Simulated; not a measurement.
Results of BLYP (PAW) for antifluorite Na₂Se.

Excerpt of the program's output:

```
Crystal: 3 atoms, lattice volume = 87.599 Å³
Basis set: ecut = 520 eV, 2397 PW (Γ), exchange–correlation on 80×80×80 points (8 copies of the dense FFT grid, shifted against one another)
Bands: 21, of which v1, the nominal top of the filled ones, is band 17 counted from 1 (16 counted from 0)
Symmetry: 48 space group operations
Space group: Fm-3m (ITA 225), of the structure as read, at distance tolerance 4.4e-5 Å
k-points: 29 of 512
Functional: x = b88, c = lyp
SCF iter   1: F=—  HF=-8462.527409 eV  |F-HF|=—  |Δ(HF+E_count)|=         —  Δρ=3.96e-3  dr2=1.88e-2
SCF iter   2: F=—  HF=-8462.523227 eV  |F-HF|=—  |Δ(HF+E_count)|=   4.18e-3  Δρ=1.11e-3  dr2=2.68e-3
  ...
SCF iter   7: F=—  HF=-8462.522277 eV  |F-HF|=—  |Δ(HF+E_count)|=   5.07e-8  Δρ=1.13e-6  dr2=2.07e-9
SCF iter   8: F=-8462.522277 eV  HF=-8462.522277 eV  |F-HF|=3.64e-12  |Δ(HF+E_count)|=  5.89e-10  Δρ=5.55e-8  dr2=5.15e-12
SCF 1 converged in 8 iterations: F = -8462.522277 eV  dr2 = 5.15e-12
SCF converged after 8 iterations
Free energy (F): -8462.522277 eV
Internal energy: -8462.522277 eV  (E = F + TS)
E sigma→0 (E₀):  -8462.522277 eV
Fermi energy:    3.327782 eV
--- Forces (eV/Å), atoms counted from 1 ---
  atom   1  Na     0.00000000    -0.00000000     0.00000000
  atom   2  Na    -0.00000000     0.00000000     0.00000000
  atom   3  Se    -0.00000000     0.00000000     0.00000000
--- Stress (GPa, compression-positive) ---
       -1.146991      -0.000000       0.000000
        0.000000      -1.146991       0.000000
        0.000000       0.000000      -1.146991
  P = ⅓ Tr σ = -1.1470 GPa (-11.470 kbar)
```

Problem. Write an input file that could have produced this run (the log leaves some choices open).

Solution. This is not unique; one that fits is 
Input:
```yaml
crystal:
  lattice:
    - [0.0, 3.5249765324, 3.5249765324]
    - [3.5249765324, 0.0, 3.5249765324]
    - [3.5249765324, 3.5249765324, 0.0]
  atoms:
    - { symbol: Na, position: [0.25, 0.25, 0.25] }
    - { symbol: Na, position: [0.75, 0.75, 0.75] }
    - { symbol: Se, position: [0.0, 0.0, 0.0] }
basis:
  ecutwfc: 520
  ecutrho_ratio: 4
  xc_grid: 2
kpoints:
  mp_grid: { grid: [8, 8, 8] }
hamiltonian:
  xc: blyp
  dispersion: none
  pseudopotentials: { kind: paw }
scf:
  occupations: { method: fermi_dirac, width: 0.01 }
  convergence: { dr2_threshold: 0.0000000003 }
output:
  forces: true
  stress: true
  eigenvalues: true
```

The cell is one volume of an energy–volume scan, off the minimum.

The PAW data were made under PBE.

Note: the cell is over a tenth larger than the published one: the level's own overestimate first of all, though another phase or state, or a fault of the published cell, is possible.
